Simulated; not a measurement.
Stretching the S1–S2 bond in S2 (multiplicity 3 held). Energies count from the point at 1.904 Å.


U- levels take the lowest unrestricted solution at each point, which mixes spins at long bonds. Active spaces are followed from rest. Levels need not reach the same state.

Correlated levels freeze the cores.

The values were computed with an electronic-structure code (Gaussian basis) for Hartree–Fock, density functionals and correlated methods. Values without a source in brackets are computed.

U-PBE/cc-pV(T+d)Z gives 519.9 kJ/mol for the energy at R = 7.615 Å.

**Question.** How do the other levels lie against it? Give each less PBE: U-r2SCAN/cc-pV(T+d)Z, U-B3LYP/cc-pV(T+d)Z, U-wB97X-V/cc-pV(T+d)Z, U-MP2/cc-pV(T+d)Z, U-CCSD(T)/cc-pV(T+d)Z, SC-NEVPT2 on CASSCF(12,8)/cc-pV(T+d)Z, FIC-MRCISD+Q on CASSCF(12,8)/cc-pV(T+d)Z.

**Answer.** U-r2SCAN/cc-pV(T+d)Z -21.9; U-B3LYP/cc-pV(T+d)Z -54.8; U-wB97X-V/cc-pV(T+d)Z -46.2; U-MP2/cc-pV(T+d)Z -37.0; U-CCSD(T)/cc-pV(T+d)Z -83.3; SC-NEVPT2 on CASSCF(12,8)/cc-pV(T+d)Z -116.3; FIC-MRCISD+Q on CASSCF(12,8)/cc-pV(T+d)Z -126.3 kJ/mol. 0 of 7 lie above PBE; the widest gap is to FIC-MRCISD+Q on CASSCF(12,8)/cc-pV(T+d)Z.

Doubts at one or more of the structures used: a spin-contaminated determinant (U-PBE/cc-pV(T+d)Z, U-r2SCAN/cc-pV(T+d)Z, U-B3LYP/cc-pV(T+d)Z, U-wB97X-V/cc-pV(T+d)Z, U-MP2/cc-pV(T+d)Z, U-CCSD(T)/cc-pV(T+d)Z); the program's own flag: large difference (U-CCSD(T)/cc-pV(T+d)Z).

The program is a first-principles code.
